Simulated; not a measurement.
**Loss of H2: C4H10O → C4H8O + H2**

Species: C4H10O (diethyl ether) `CCOCC`, singlet; C4H8O (ethyl vinyl ether) `C=COCC`, singlet; H2 (hydrogen), singlet. 

Shapes, held fixed at every level: PBE0-D4/def2-TZVP. Flexible molecules stand in one conformer, not always the lowest. Programs: an electronic-structure code. The zero-point and thermal change to 298 K, harmonic and unscaled (PBE0-D4/def2-TZVP), is -27.2 kJ/mol.

```
               level                    kind  ΔH(298 K) (kJ/mol)  less CCSD(T)/CBS estimate core time (sum over the molecules)
   PBE-D4/def2-TZVPP                     GGA              +103.4                       -4.3                               15 s
r2SCAN-D4/def2-TZVPP                meta-GGA              +106.3                       -1.4                               23 s
 B3LYP-D4/def2-TZVPP           global hybrid               +99.7                       -8.0                               25 s
  wB97M-V/def2-TZVPP  range-separated hybrid              +109.8                       +2.1                               52 s
  wB97X-V/def2-TZVPP  range-separated hybrid              +118.6                      +10.9                               37 s
      MP2/def2-TZVPP     perturbation theory              +109.9                       +2.2                                  –
       CCSD/def2-SVP   coupled cluster or CI              +120.4                      +12.7                                  –
CCSD(T)/CBS estimate   coupled cluster or CI              +107.7                        0.0                             23 min
```

The highest level, CCSD(T)/CBS estimate, gives ΔH(298 K) = +107.7 kJ/mol; the levels span +99.7 to +120.4. The column of differences is taken from that level and isn't an error. No measured value is set beside it here. The CBS estimate extrapolates MP2 from def2-TZVPP and def2-QZVPP and adds CCSD(T) − MP2 in the triple-zeta set, cores frozen; for H2 it overshoots the exact energy by about 1 mEh. Core time is wall time times threads, on shared x86 and Arm servers, and rough.

Time and hardware: 24 of the runs behind this (inputs of 2 to 15 atoms) took 0.1 s to 3.4 min of wall time each (median 3 s), on 2 to 4 threads of Arm Neoverse V1 or Intel Xeon 6975P-C (where recorded). For example: PBE-D4/def2-TZVPP single point (3 runs), 0.1 to 2.7 s each; B3LYP-D4/def2-TZVPP single point (3 runs), 0.1 to 4.4 s each; wB97M-V/def2-TZVPP single point (3 runs), 0.15 to 11 s each; CCSD(T)/def2-TZVPP single point (3 runs), 0.1 s to 3.4 min each. Each time covers all that its run computed. Some hosts were shared with other jobs. The program was a development build.
